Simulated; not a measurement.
# CH5N2S+: energies up the ladder, part 2 of 2

The task, for CH5N2S+: energies up the ladder. Charge +1.

Gaussian bases.

## Step 10: Single point, LDA/def2-TZVPP

File input.yaml:

```yaml
crystal:
  periodic: [false, false, false]
  atoms:
    - { symbol: "N", position_ang: [1.1205285, -1.12286089, -0.26184883] }
    - { symbol: C, position_ang: [0.09906825, -0.2964471, -0.06181278] }
    - { symbol: "N", position_ang: [-1.22113698, -1.0430378, -0.16008347] }
    - { symbol: S, position_ang: [0.04152644, 1.27504095, 0.24927966] }
    - { symbol: H, position_ang: [1.03498439, -2.10797742, -0.45245343] }
    - { symbol: H, position_ang: [2.0526398, -0.7401077, -0.22093535] }
    - { symbol: H, position_ang: [-1.9512117, -0.34468386, 0.00376267] }
    - { symbol: H, position_ang: [-1.30544582, -1.77842448, 0.54798429] }
    - { symbol: H, position_ang: [-1.36515289, -1.4576917, -1.08560276] }
total_charge: 1
basis:
  gaussian: { orbitals: def2-TZVPP }
hamiltonian:
  xc: lda
```

Command:

```
dft run input.yaml --threads 4 --pin off --max-ram 10240MiB --backend cpu --events-out ev --progress --plain --runs-dir out
```

The program printed:

```text
Warning: RAYON_NUM_THREADS=4 ignored (pool sized by the plan → 4); use --threads N
Engine: dft, x86_64-unknown-linux-gnu
Functional definition: SPW92
  exchange = slater_x
  correlation = pw_c
1069 factors; their error is unknown
mean field evaluation 1: about -14824.6094 eV, gradient 1.3e2 eV
mean field evaluation 2: about -14708.2843 eV, gradient 2.4e2 eV
mean field evaluation 4: about -14851.5409 eV, gradient 4.6e1 eV
mean field evaluation 8: about -14857.2355 eV, gradient 3.9e-1 eV
mean field evaluation 16: about -14857.2241 eV, gradient 2.1e-4 eV
mean field -14857.22410138 eV, -545.9929151374 hartree, gradient 3.5e-5 eV, S^2 0.000000; 0 other end points of the search recorded, 0 dependent functions left out
reference -14857.22413297 eV, -545.9929162984 hartree; 20, 20 occupied and 185, 185 virtual orbitals, 1069 factors
Total energy: -14857.22413297 eV, -545.9929162984 hartree
```

It took 4.5 s on 4 threads of Intel Xeon at 2.50GHz (Skylake/Cascade Lake), shared host; peak memory 0.23 GiB.

## Step 11: Single point, PBE0-D4/def2-SVP

input.yaml, as its differences from that of step 10:

```diff
@@ -14,4 +14,5 @@
 basis:
-  gaussian: { orbitals: def2-TZVPP }
+  gaussian: { orbitals: def2-SVP }
 hamiltonian:
-  xc: lda
+  xc: pbe0
+  dispersion: d4
```

Command:

```
dft run input.yaml --threads 4 --pin off --max-ram 10240MiB --backend cpu --events-out ev --progress --plain --runs-dir out
```

The program printed:

```text
Warning: RAYON_NUM_THREADS=4 ignored (pool sized by the plan → 4); use --threads N
[... 2 set-up lines as earlier in the session ...]
  parameter a = 0.25
[... 2 set-up lines as earlier in the session ...]
  exchange = (1 - a)*pbe_x(kappa = kappa, mu = beta*pi^2/3) + a*exact_x
[... 1 set-up line as earlier in the session ...]
1000 factors; their error is unknown
mean field evaluation 1: about -14899.3667 eV, gradient 7.7e1 eV
mean field evaluation 2: about -14882.9025 eV, gradient 1.1e2 eV
mean field evaluation 4: about -14911.6600 eV, gradient 8.8e0 eV
mean field evaluation 8: about -14911.8592 eV, gradient 2.2e-1 eV
mean field evaluation 16: about -14911.8973 eV, gradient 2.1e-5 eV
mean field -14911.89728119 eV, -548.0021174367 hartree, gradient 2.1e-5 eV, S^2 0.000000; 0 other end points of the search recorded, 0 dependent functions left out
reference -14911.89730045 eV, -548.0021181447 hartree; 20, 20 occupied and 65, 65 virtual orbitals, 1000 factors
Total energy: -14912.02285957 eV, -548.0067323570 hartree
```

Wall time 2.5 s (4 threads of Intel Xeon at 2.50GHz (Skylake/Cascade Lake), shared host); peak memory 0.16 GiB.

## Step 12: Single point, PBE-D4/def2-SVP

input.yaml, as its differences from that of step 11:

```diff
@@ -16,3 +16,3 @@
 hamiltonian:
-  xc: pbe0
+  xc: pbe
   dispersion: d4
```

Command:

```
dft run input.yaml --threads 4 --pin off --max-ram 10240MiB --backend cpu --events-out ev --progress --plain --runs-dir out
```

The program printed, cut to the lines that bear on the results:

```text
Warning: RAYON_NUM_THREADS=4 ignored (pool sized by the plan → 4); use --threads N
[... 6 set-up lines as earlier in the session ...]
997 factors; their error is unknown
mean field evaluation 1: about -14887.8087 eV, gradient 1.0e2 eV
mean field evaluation 2: about -14823.4371 eV, gradient 1.8e2 eV
mean field evaluation 4: about -14907.5229 eV, gradient 3.5e1 eV
mean field evaluation 8: about -14910.9174 eV, gradient 2.3e-1 eV
mean field evaluation 16: about -14910.8540 eV, gradient 3.2e-4 eV
mean field -14910.85400539 eV, -547.9637777583 hartree, gradient 3.1e-5 eV, S^2 0.000000; 0 other end points of the search recorded, 0 dependent functions left out
reference -14910.85403091 eV, -547.9637786961 hartree; 20, 20 occupied and 65, 65 virtual orbitals, 997 factors
Total energy: -14911.00528642 eV, -547.9693372336 hartree
```

It took 2.9 s on 4 threads of Intel Xeon at 2.50GHz (Skylake/Cascade Lake), shared host; peak memory 0.12 GiB.

## Step 13: Single point, CCSD(T)/def2-TZVPP

input.yaml, as its differences from that of step 12:

```diff
@@ -14,5 +14,4 @@
 basis:
-  gaussian: { orbitals: def2-SVP }
-hamiltonian:
-  xc: pbe
-  dispersion: d4
+  gaussian: { orbitals: def2-TZVPP }
+correlation:
+  method: ccsd_t
```

Command:

```
dft run input.yaml --threads 4 --pin off --max-ram 10240MiB --backend cpu --events-out ev --progress --plain --runs-dir out
```

The program printed, cut to the lines that bear on the results:

```text
Warning: RAYON_NUM_THREADS=4 ignored (pool sized by the plan → 4); use --threads N
[...]
Functional definition: HF
[...]
1203 factors; integrals over basis functions are off by at most 1.1e-3 eV
[...]
mean field -14885.46488972 eV, -547.0307449665 hartree, gradient 2.4e-6 eV, S^2 0.000000; 0 other end points of the search recorded, 0 dependent functions left out
8 core orbitals not correlated: weight in the atoms' cores, before any rotation towards them, 1.000 or more for the frozen orbitals, at most 0.000 for the correlated occupied ones
reference -14885.46488972 eV, -547.0307449665 hartree; 12, 12 occupied and 185, 185 virtual orbitals, 1203 factors
second order -20.52890878 eV of doubles, -0.00000000 eV of singles
cycle   1  -20.65282694 eV  change   -1.2e-1 eV  update   1.1e-1
[...]
cycle  10  -21.28658264 eV  change    7.1e-6 eV  update   2.2e-5
perturbative correction -1.00067608 eV, -0.0367741678 hartree
Total energy: -14907.75214844 eV, -547.8497866177 hartree
```

Wall time 90 s (4 threads of Intel Xeon at 2.50GHz (Skylake/Cascade Lake), shared host); peak memory 2.7 GiB.

## Step 14: Single point, MP2/def2-QZVPP

input.yaml, as its differences from that of step 13:

```diff
@@ -14,4 +14,4 @@
 basis:
-  gaussian: { orbitals: def2-TZVPP }
+  gaussian: { orbitals: def2-QZVPP.json }
 correlation:
-  method: ccsd_t
+  method: mp2
```

Command:

```
dft run input.yaml --threads 4 --pin off --max-ram 10240MiB --backend cpu --events-out ev --progress --plain --runs-dir out
```

The program printed:

```text
Warning: RAYON_NUM_THREADS=4 ignored (pool sized by the plan → 4); use --threads N
[... 2 set-up lines as earlier in the session ...]
  exchange = exact_x
  correlation = 0
2346 factors; integrals over basis functions are off by at most 9.5e-4 eV
mean field evaluation 1: about -14880.7710 eV, gradient 4.9e1 eV
mean field evaluation 2: about -14880.9442 eV, gradient 4.9e1 eV
mean field evaluation 4: about -14885.8675 eV, gradient 5.0e0 eV
mean field evaluation 8: about -14885.9517 eV, gradient 4.3e-1 eV
mean field -14885.95298219 eV, -547.0486820341 hartree, gradient 2.4e-6 eV, S^2 0.000000; 0 other end points of the search recorded, 0 dependent functions left out
8 core orbitals not correlated: weight in the atoms' cores, before any rotation towards them, 1.000 or more for the frozen orbitals, at most 0.000 for the correlated occupied ones
reference -14885.95298219 eV, -547.0486820341 hartree; 12, 12 occupied and 371, 371 virtual orbitals, 2346 factors
second order -22.01410217 eV of doubles, -0.00000000 eV of singles
Total energy: -14907.96708436 eV, -547.8576853671 hartree
```

Wall time 80 s (4 threads of Intel Xeon at 2.50GHz (Skylake/Cascade Lake), shared host); peak memory 1.9 GiB.

## Step 15: Extrapolation to the basis-set limit

CCSD(T)/CBS estimate, frozen core: MP2 correlation extrapolated, CCSD(T) less MP2 from the smaller set, from def2-TZVPP and def2-QZVPP: mean field -14886.0202 eV, total -14910.8928 eV. The exponents are 7.88 (mean field) and 2.97 (correlation).

## Step 16: Geometries side by side

```
             level  N1–C2 (Å)  C2–N3 (Å)  C2–S4 (Å)  rotational constants (MHz)  highest frequency (cm⁻¹)  CPU time
PBE0-D4/def2-TZVPP     1.3290     1.5199     1.6030        9585.8, 4975.9, 3336                      3706   3.2 min
```

Constants are for the commonest isotopes at the equilibrium geometry; times are CPU times of the relaxations.

## Step 17: Total energies

```
               level  energy (eV)  CPU time
   PBE-D4/def2-TZVPP  -14919.4872      10 s
r2SCAN-D4/def2-TZVPP  -14925.8315      20 s
 B3LYP-D4/def2-TZVPP  -14929.5396      16 s
  wB97M-V/def2-TZVPP  -14926.4705      40 s
   B2PLYP/def2-TZVPP  -14922.0091      30 s
      LDA/def2-TZVPP  -14857.2241     5.7 s
    PBE0-D4/def2-SVP  -14912.0229     4.6 s
     PBE-D4/def2-SVP  -14911.0053     4.5 s
  CCSD(T)/def2-TZVPP  -14907.7521   4.3 min
      MP2/def2-QZVPP  -14907.9671   2.4 min
         CCSD(T)/CBS  -14910.8928         -
```

## Step 18: Results

What follows sums up all 2 parts.

| quantity | value |
| --- | --- |
| N1–C2 at PBE0-D4/def2-TZVPP | 1.329 Å |
| C2–N3 at PBE0-D4/def2-TZVPP | 1.520 Å |
| C2–S4 at PBE0-D4/def2-TZVPP | 1.603 Å |
| frequencies at PBE0-D4/def2-TZVPP | 141 to 3706 cm⁻¹ |
| energy at CCSD(T)/CBS | -14910.893 eV |

What this shows: No mode is imaginary, so the geometry is a minimum. These totals serve in differences with atoms or fragments at the same level; alone they don't rank the methods.
